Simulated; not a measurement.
# Worked example: AlH3 + C3H4S → AlH2(SH) + C3H4

Gas-phase species: AlH3 `[AlH3]`, singlet; C3H4S (2-propyne-1-thiol) `C#CCS`, singlet; AlH2(SH), singlet; C3H4 (propyne) `C#CC`, singlet. The partners trade H for SH: Al–H and C–SH bonds give way to Al–SH and C–H.

Shapes, held fixed at every level: PBE0-D4/def2-TZVP. Flexible molecules stand in one conformer, not always the lowest. Programs: an electronic-structure code. The zero-point and thermal change to 298 K, harmonic and unscaled (PBE0-D4/def2-TZVP), is +9.7 kJ/mol.

At CCSD(T)/CBS estimate; 1 Eh = 2625.50 kJ/mol:

```
 species  energy (Eh)
    AlH3  -243.780455
   C3H4S  -514.261381
AlH2(SH)  -641.618355
    C3H4  -116.496267
```

Question: Work out ΔH(298 K) of the reaction at this level.

Answer: 
1. Products less reactants: (-641.618355) + (-116.496267) − [(-243.780455) + (-514.261381)] = -0.072786 Eh = -191.1 kJ/mol.
2. With the thermal change: -191.1 + (+9.7) = -181.4 kJ/mol.

Other levels give -182.5 (PBE0-D4/def2-TZVPP) to -178.3 kJ/mol (B3LYP-D4/def2-TZVPP). No measured value is set beside it here. The CBS estimate extrapolates MP2 from def2-TZVPP and def2-QZVPP and adds CCSD(T) − MP2 in the triple-zeta set, cores frozen.

Timing: 35 of the runs behind this (inputs of 4 to 8 atoms) took 0.15 s to 2.6 min of wall time each (median 2.5 s), on 2 to 4 threads of AMD EPYC 7R13 or Arm Neoverse V1 (where recorded), plus one NVIDIA H100 GPU for one of the runs. Some hosts and some GPUs were shared, so the times are rough. The program was a development build.
